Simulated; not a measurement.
A set of related cells and their volume per atom.

Cell A: MoSi2 (I4/mmm), 3 atoms in the cell; spin state with PBE: run without spin, k-point mesh 12×12×12 on the run's own vectors.
```xyz
3
Lattice="3.2169 0.0000 0.0000 0.0000 3.2169 0.0000 -1.6085 -1.6085 3.9368" Properties=species:S:1:pos:R:3 pbc="T T T"
Si     0.0000     0.0000     2.6383
Si     1.6085     1.6085     1.2985
Mo     0.0000     0.0000     0.0000
```

Cell B: MoSi2 (P6₂22), 9 atoms in the cell; this is a cell whose start was taken from, or built on, an entry of a structure database, and that this text hasn't matched to a measured one; spin state with PBE: run without spin, k-point mesh 12×12×6 on the run's own vectors.
```
CELL_PARAMETERS angstrom
      4.61331     0.00000     0.00000
     -2.30665     3.99524     0.00000
      0.00000     0.00000     6.60940
ATOMIC_POSITIONS crystal
  Si 0.16398 0.83602 0.83333
  Si 0.32796 0.16398 0.16667
  Si 0.16398 0.32796 0.50000
  Si 0.83602 0.16398 0.83333
  Si 0.67204 0.83602 0.16667
  Si 0.83602 0.67204 0.50000
  Mo 0.50000 0.00000 0.50000
  Mo 0.50000 0.50000 0.83333
  Mo 0.00000 0.50000 0.16667
```

Computed with an electronic-structure code (plane waves, PAW), its PAW set soft_1. Each column's cells are at rest at that level. No structure search was made; lower ones may exist. The meshes named are those of the closing points.

Values (Å³):

| system | PBE | r2SCAN (own geometry) |
|---|---|---|
| A | 13.58 | 13.36 |
| B | 13.54 | 13.31 |

With both PBE and r2SCAN (own geometry) the two cells have nearly the same volume per atom, that of B being slightly smaller.

The program is an electronic-structure code.
